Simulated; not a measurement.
A run for the program: R-PBE0/def2-TZVPPD on CH4 (SMILES C). Files ending in .json are basis or fitting sets from the Basis Set Exchange.

Input:
```yaml
crystal:
  periodic: [false, false, false]
  atoms:
    - {symbol: C, position_ang: [0.02467954, -0.04913245, -0.08080792]}
    - {symbol: H, position_ang: [0.96421579, 0.39517783, 0.24492148]}
    - {symbol: H, position_ang: [-0.07877942, -1.04060640, 0.35789737]}
    - {symbol: H, position_ang: [-0.80434320, 0.57914786, 0.24195607]}
    - {symbol: H, position_ang: [0.01840399, -0.12948199, -1.16684915]}
basis:
  gaussian:
    orbitals: def2-TZVPPD.json
hamiltonian:
  xc: {name: PBE0}
scf: {lower_state_search: off}
```

The log:

```
WARN dft: RAYON_NUM_THREADS=2 ignored (pool sized by the plan → 2); use --threads N
Functional definition: PBE0
these checks for a lower state are left out or cut short: stability, starts, cluster_reference, orbital_swaps, neighbouring_geometries, increment
integrals: 0.01 GiB planned
410 factors; their error is unknown
mean field: 0.21 GiB planned
mean field evaluation 1: about -1096.8698 eV, gradient 4.5e1 eV
mean field evaluation 2: about -1096.1843 eV, gradient 4.5e1 eV
mean field evaluation 4: about -1101.4044 eV, gradient 4.6e-2 eV
mean field evaluation 8: about -1101.3928 eV, gradient 1.1e-3 eV
mean field -1101.39277083 eV, -40.4754377772 hartree, gradient 1.9e-6 eV, S^2 0.000000; 0 other end points of the search recorded, 0 dependent functions left out
reference -1101.39279198 eV, -40.4754385543 hartree; 5, 5 occupied and 100, 100 virtual orbitals, 410 factors
Total energy: -1101.39279198 eV, -40.4754385543 hartree
Checks for a lower state left out: stability, starts, cluster_reference, orbital_swaps, neighbouring_geometries, increment
```

The run converged.

Cost: very roughly 0.5 core-seconds.
